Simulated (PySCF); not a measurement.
PySCF input:

```python
from pyscf import gto, scf, dft

mol = gto.M(
    atom='''
    N    -0.00000000   -0.00000000   -0.43758825
    N     0.00000000    0.00000000    0.64838676
    H    -0.00000000   -0.00000000   -1.47558960
    ''',
    basis='def2-tzvpd',
    charge=1,
    spin=0,
    verbose=4,
)

mf = dft.RKS(mol, xc='mn15').density_fit(auxbasis='def2-universal-jkfit')
mf.grids.level = 4
mf.conv_tol = 1e-9
mf.max_cycle = 100
mf.max_memory = 1500
mf.kernel()
if not mf.converged:
    mf = mf.newton()
    mf.kernel(mf.make_rdm1())
mf.analyze()
```

Q: Which total energy does the run end on?

A: -109.64425 Eh (MN15/def2-TZVPD).
